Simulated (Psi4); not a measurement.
# Si2H6O (disilanol): MP2/def2-SVPD

Aim: the vertical electron affinity of Si2H6O (disilanol) at MP2/def2-SVPD, from 2 runs. 

The calculation is run with Psi4 1.11.

2 further runs of the same task are left out: 2 set aside as unsound or not needed.

## (1) The molecule

Si2H6O: 9 atoms, total charge 0, spin state singlet. SMILES: `O[SiH2][SiH3]`. The shape is that of a PBE0-D4/def2-TZVP optimisation. This is one conformer, not always the lowest.

Bond lengths: O1–Si2 1.654 Å, Si2–Si3 2.347 Å, O1–H4 0.958 Å, Si2–H5 1.493 Å, Si2–H6 1.484 Å, Si3–H7 1.489 Å, Si3–H8 1.491 Å, Si3–H9 1.488 Å. Some angles: O1–Si2–Si3 112.4°, O1–Si2–H5 111.3°, O1–Si2–H6 105.5°, Si3–Si2–H5 108.5°, Si3–Si2–H6 110.6°, Si2–O1–H4 117.6°, Si2–Si3–H7 110.0°, Si2–Si3–H8 110.1°, Si2–Si3–H9 111.4°, H5–Si2–H6 108.5°.

## (2) The energy at MP2/def2-SVPD

File run.py:

```python
import psi4

psi4.set_memory('1600 MB')
psi4.set_num_threads(1)
psi4.set_output_file('h6osi2.out', False)

m = psi4.geometry("""
0 1
O     -1.609000     1.039900    -0.762000
Si     0.004800     0.933100    -0.415900
Si     0.544200    -1.038400     0.738600
H     -1.996600     0.341400    -1.290800
H      0.830600     0.994500    -1.657800
H      0.311400     2.125200     0.413000
H      2.012900    -1.104800     0.974500
H      0.146200    -2.228200    -0.066200
H     -0.156000    -1.109100     2.049500
symmetry c1
no_reorient
no_com
""")

psi4.set_options({
    'basis': 'def2-SVPD',
    'puream': True,
    'e_convergence': 1e-09,
    'd_convergence': 1e-08,
    'scf_type': 'pk',
    'num_frozen_docc': 11,
    'mp2_type': 'conv',
})

e = psi4.energy('mp2')
print(f'mp2 energy: {e:.10f} Eh')
for k, v in sorted(psi4.core.scalar_variables().items()):
    print(f'{k:45s} {v:18.10f}')
```

On the command line:

```console
python run.py
```

h6osi2.out, cut to the lines that bear on the results:

```text
[...]
  Running in c1 symmetry.
[...]
  Nuclear repulsion =  152.934873374031042
[...]
  Multiplicity = 1
[...]
  Nalpha       = 21
  Nbeta        = 21
[...]
    Number of basis functions: 119
[...]
   @RHF iter   1:  -655.91164788263836   -7.40075e-01   3.73039e-03 DIIS/ADIIS
[...]
   @RHF iter  10:  -656.01789472827397   -2.30784e-11   7.95386e-09 DIIS
[...]
    Orbital Energies [Eh]
    ---------------------
    Doubly Occupied:
       1A    -68.785846     2A    -68.754007     3A    -20.567251
       4A     -6.149990     5A     -6.124675     6A     -4.261374
       7A     -4.260329     8A     -4.260143     9A     -4.234811
      10A     -4.234753    11A     -4.234664    12A     -1.331872
      13A     -0.772389    14A     -0.718065    15A     -0.629523
      16A     -0.562544    17A     -0.549683    18A     -0.490694
      19A     -0.485170    20A     -0.463867    21A     -0.394901
[...]
  @RHF Final Energy:  -656.01789472827397
   => Energetics <=
    Nuclear Repulsion Energy =            152.9348733740310422
    One-Electron Energy =               -1213.3724278435740871
    Two-Electron Energy =                 404.4196597412691858
    Total Energy =                       -656.0178947282738591
[...]
 Multipole Moments:
 ------------------------------------------------------------------------------------
     Multipole            Electronic (a.u.)      Nuclear  (a.u.)        Total (a.u.)
 ------------------------------------------------------------------------------------
 L = 1.  Multiply by 2.5417464519 to convert [e a0] to [Debye]
 Dipole X            :          7.6779156           -7.6297692            0.0481463
 Dipole Y            :        -11.5083334           11.0813540           -0.4269794
 Dipole Z            :          1.9130882           -2.1845234           -0.2714352
 Magnitude           :                                                    0.5082387
[...]
	SCS-MP2 Total Energy (a.u.)        :  -656.43927383663697
	SOS-MP2 Total Energy (a.u.)        :  -656.41079663400467
	SCSN-MP2 Total Energy (a.u.)       :  -656.16825435817248
[...]
	SOS-PI-MP2 Total Energy (a.u.)     :  -656.47628028495978
[...]
	MP2 Total Energy (a.u.)            :  -656.43074459094646
[...]
```

Standard output:

```text
mp2 energy: -656.4307445909 Eh
CURRENT CORRELATION ENERGY                         -0.4128498627
CURRENT ENERGY                                   -656.4307445909
CURRENT REFERENCE ENERGY                         -656.0178947283
DD SOLVATION ENERGY                                 0.0000000000
HF KINETIC ENERGY                                 655.4196742037
HF POTENTIAL ENERGY                             -1311.4375689320
HF TOTAL ENERGY                                  -656.0178947283
HF VIRIAL RATIO                                     2.0009127290
MP2 CORRELATION ENERGY                             -0.4128498627
MP2 DOUBLES ENERGY                                 -0.4128498627
MP2 OPPOSITE-SPIN CORRELATION ENERGY               -0.3274182548
MP2 SAME-SPIN CORRELATION ENERGY                   -0.0854316079
MP2 SINGLES ENERGY                                  0.0000000000
MP2 TOTAL ENERGY                                 -656.4307445909
NUCLEAR REPULSION ENERGY                          152.9348733740
ONE-ELECTRON ENERGY                             -1213.3724278436
PCM POLARIZATION ENERGY                             0.0000000000
PE ENERGY                                           0.0000000000
SCF ITERATION ENERGY                             -656.0178947283
SCF ITERATIONS                                     10.0000000000
SCF TOTAL ENERGY                                 -656.0178947283
SCS(N)-MP2 CORRELATION ENERGY                      -0.1503596299
SCS(N)-MP2 TOTAL ENERGY                          -656.1682543582
SCS-MP2 CORRELATION ENERGY                         -0.4213791084
SCS-MP2 TOTAL ENERGY                             -656.4392738366
SCS-MP2-VDW CORRELATION ENERGY                     -0.4618111701
SCS-MP2-VDW TOTAL ENERGY                         -656.4797058983
SOS-MP2 CORRELATION ENERGY                         -0.3929019057
SOS-MP2 TOTAL ENERGY                             -656.4107966340
SOS-PI-MP2 CORRELATION ENERGY                      -0.4583855567
SOS-PI-MP2 TOTAL ENERGY                          -656.4762802850
TWO-ELECTRON ENERGY                               404.4196597413
```

Run time: 6.9 s. Hardware: 1 thread of Intel Xeon 6975P-C (Granite Rapids), shared host; peak memory 0.98 GiB.

## (3) The doublet anion

File h6osi2.in:

```
memory 1600 MB

molecule mol {
  -1 2
  O     -3.04056933     1.96512620    -1.43997131
  Si     0.00907069     1.76330345    -0.78593710
  Si     1.02838896    -1.96229161     1.39575172
  H     -3.77302718     0.64515250    -2.43925848
  H      1.56960652     1.87933263    -3.13278797
  H      0.58846072     4.01604596     0.78045689
  H      3.80382972    -2.08776942     1.84153811
  H      0.27627796    -4.21068775    -0.12509987
  H     -0.29479728    -2.09589524     3.87299369
  units bohr
  symmetry c1
}

set basis def2-SVPD
set reference uhf
set puream true
set e_convergence 1e-09
set d_convergence 1e-08
set scf_type pk
set num_frozen_docc 11
set mp2_type conv
set maxiter 100

E, wfn = energy('mp2', return_wfn=True)
print_variables()
```

On the command line:

```console
psi4 -n 1 h6osi2.in h6osi2.out
```

h6osi2.out, cut to the lines that bear on the results:

```text
[...]
  Running in c1 symmetry.
[...]
  Nuclear repulsion =  152.934873348665292
[...]
  Multiplicity = 2
[...]
  Nalpha       = 22
  Nbeta        = 21
[...]
    Number of basis functions: 119
[...]
   @UHF iter   1:  -655.78687614322916   -6.15303e-01   4.32869e-03 DIIS/ADIIS
[...]
   @UHF iter  20:  -655.94851630574647   -2.29647e-11   5.82232e-09 DIIS
[...]
   @S^2 Observed:                7.527161088E-01
[...]
    Orbital Energies [Eh]
    ---------------------
    Alpha Occupied:
       1A    -68.614382     2A    -68.600843     3A    -20.369855
       4A     -5.976880     5A     -5.970362     6A     -4.088824
       7A     -4.087658     8A     -4.087439     9A     -4.080632
      10A     -4.080425    11A     -4.079942    12A     -1.141361
      13A     -0.599935    14A     -0.549375    15A     -0.454783
      16A     -0.379545    17A     -0.363280    18A     -0.338932
      19A     -0.334443    20A     -0.295629    21A     -0.228843
      22A      0.059978
    Alpha Virtual:
      23A      0.208529    24A      0.232884    25A      0.265827
[...]
  @UHF Final Energy:  -655.94851630574647
   => Energetics <=
    Nuclear Repulsion Energy =            152.9348733486652918
    One-Electron Energy =               -1220.4292501350460043
    Two-Electron Energy =                 411.5458604806341896
    Total Energy =                       -655.9485163057463524
  UHF NO Occupations:
  HONO-2 :   20  A 1.9997483
  HONO-1 :   21  A 1.9993679
[...]
 Multipole Moments:
 ------------------------------------------------------------------------------------
     Multipole            Electronic (a.u.)      Nuclear  (a.u.)        Total (a.u.)
 ------------------------------------------------------------------------------------
 L = 1.  Multiply by 2.5417464519 to convert [e a0] to [Debye]
 Dipole X            :          0.0382356            1.7514895            1.7897251
 Dipole Y            :          1.6327596           -1.8406129           -0.2078533
 Dipole Z            :          0.6369130            0.5980722            1.2349851
 Magnitude           :                                                    2.1843779
[...]
	SCS-MP2 Total Energy (a.u.)        :  -656.38745604110500
	SOS-MP2 Total Energy (a.u.)        :  -656.35548189449548
	SCSN-MP2 Total Energy (a.u.)       :  -656.11733979984422
[...]
	SOS-PI-MP2 Total Energy (a.u.)     :  -656.42330949262032
[...]
	MP2 Total Energy (a.u.)            :  -656.38357673619885
[...]
```

Run time: 10 s. Hardware: 1 thread of Intel Xeon 6975P-C (Granite Rapids), shared host; peak memory 0.99 GiB.

## (4) Summary of results

At MP2/def2-SVPD, 11 core orbitals frozen:

| quantity | value |
| --- | --- |
| singlet Si2H6O: total energy | -656.43074 Eh |
| singlet Si2H6O: HOMO energy (Hartree–Fock orbitals) | -10.75 eV |
| singlet Si2H6O: LUMO energy (Hartree–Fock orbitals) | 2.10 eV |
| singlet Si2H6O: HOMO–LUMO gap (Hartree–Fock orbitals) | 12.85 eV |
| singlet Si2H6O: correlation energy (11 core orbitals frozen) | -412.8 mEh |
| doublet anion: total energy | -656.38358 Eh |
| doublet anion: HOMO energy (Hartree–Fock orbitals) (highest over α and β) | 1.63 eV |
| doublet anion: LUMO energy (Hartree–Fock orbitals) (lowest over α and β) | 5.67 eV |
| doublet anion: correlation energy (11 core orbitals frozen) | -435.1 mEh |
| doublet anion: ⟨S²⟩ of the reference determinant | 0.753 |
| vertical electron affinity (to the doublet anion) | -1.284 eV |

The anion lies 1.28 eV (30 kcal/mol) above the neutral: the electron isn't bound at this level, and such a value depends on the basis. The HOMO (doublet anion) lies at positive energy, 1.63 eV: the electron is unbound at this level or held by a compact basis; values depend on the basis.
